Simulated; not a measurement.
Input: A basis named .json is the Basis Set Exchange file of that set.

Input:
```yaml
crystal:
  periodic: [false, false, false]
  atoms:
    - {symbol: O, position_ang: [-0.05310982, 0.04475927, -1.62689354]}
    - {symbol: C, position_ang: [0.01301331, -0.00671820, -0.39864864]}
    - {symbol: S, position_ang: [-0.01737407, 0.00595007, 1.09879365]}
    - {symbol: H, position_ang: [0.62478378, -0.41296608, -2.17365816]}
basis:
  gaussian:
    orbitals: cc-pV_T+d_Z.json
hamiltonian:
  xc: pbe
total_charge: 1
magnetization: {spin_polarized: false}
correlation: {method: rpa, electrons: outside_noble_gas}
```

Predict the final energy.

-511.39433 Eh (RPA@PBE/cc-pV(T+d)Z). The basis has 113 functions.
